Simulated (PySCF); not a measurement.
Computed spectra and the visible range. Vertical TDDFT excitations of isolated species (PySCF; the level stands beside each; core orbitals frozen in the response), one conformer each, no solvent. Atoms past krypton carry core potentials; spin–orbit coupling is left out. Ions are computed without counter-ions or solvent.

1. `C=Cc1cnccc1O`
2. `CSc1ncn[nH]1`
3. `N#CC(F)=C=S`
4. `O=NCl`
5. `[F][AlH2]`
6. `I[I-]I`

Question: For which of them does the calculation put a singlet between 380 and 750 nm?

Answer: 3, 4 and 6.

1. (PBE0/def2-SVPD on a GFN2-xTB geometry) 268 nm (f 0.002); 252 nm (f 0.121); 237 nm (f 0.022); 234 nm (f 0.176); 208 nm (f 0.115).
2. (PBE0/def2-SVPD on a GFN2-xTB geometry) 238 nm (f 0.000); 211 nm (f 0.230); 204 nm (f 0.017); 194 nm (f 0.005); 185 nm (f 0.000).
3. (PBE0/def2-SVPD on a GFN2-xTB geometry) 718 nm (f 0.000); 253 nm (f 0.000); 250 nm (f 0.052); 216 nm (f 0.064); 210 nm (f 0.000). S1 lies in the visible range (380 to 750 nm), at 718 nm, dark in the vertical dipole picture (f under 0.0005); light of that wavelength is red, and its complementary colour is blue-green.
4. (wB97X-D/def2-SVPD on a GFN2-xTB geometry) 471 nm (f 0.000); 279 nm (f 0.000); 253 nm (f 0.000); 199 nm (f 0.027); 191 nm (f 0.001). S1 lies in the visible range (380 to 750 nm), at 471 nm, dark in the vertical dipole picture (f under 0.0005); light of that wavelength is blue, and its complementary colour is yellow; a Tamm–Dancoff triplet lies at 712 nm, without intensity as long as spin–orbit coupling is left out.
5. (CAM-B3LYP/def2-SVPD on a PBE0-D3(BJ)/def2-SVP geometry) 211 nm (f 0.000); 162 nm (f 0.001); 149 nm (f 0.157); 144 nm (f 0.197); 140 nm (f 0.000).
6. (PBE0/def2-SVPD on a PBE0-D3(BJ)/def2-SVP geometry) 514 nm (f 0.000 summed over 2 states); 397 nm (f 0.006 summed over 2 states); 314 nm (f 0.000 summed over 2 states); 287 nm (f 1.658); 233 nm (f 0.000 summed over 2 states) [of 10 roots; the last level is left out, as the window may have cut its degenerate partner]. 4 computed singlets (S1 to S4) lie in the visible range (380 to 750 nm), the largest f among them at 397 nm, f = 0.0031; light of that wavelength is violet, and its complementary colour is yellow-green; a Tamm–Dancoff triplet lies at 629 nm, without intensity as long as spin–orbit coupling is left out.

Wall time of the runs: TDDFT wB97X-D/def2-SVPD (3 atoms), 2.3 s; TDDFT CAM-B3LYP/def2-SVPD (4 atoms), 2.9 s; TDDFT PBE0/def2-SVPD (4 runs, 3 to 16 atoms), 9.4 to 70 s each. They ran on one thread of Arm Neoverse V1 (where recorded). This isn't a like-for-like benchmark. Some hosts were shared with other jobs.
